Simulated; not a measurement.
`NC(O)=S`, charge 0, multiplicity 1.

(1) Give a relaxed structure at PBE0-D4/def2-TZVP. (An estimate is asked.)

## Answers

(1) The program gave:
```xyz
7

N    -1.0281   -0.1350   -0.1177
C     0.2420    0.1234    0.2005
O     1.0756   -0.3182   -0.7475
S     0.7538    0.8832    1.5695
H    -1.7525    0.1465    0.5150
H    -1.2559   -0.6058   -0.9761
H     1.9650   -0.0941   -0.4436
```
Point group Cs.

Wall times of runs on this molecule (7 atoms): PBE0-D4/def2-TZVP relaxation, 23 s; PBE0-D4/def2-TZVP vibrational analysis, 78 s. They ran on 2 threads of Arm Neoverse V1. The hosts were shared, and the program was a development build.
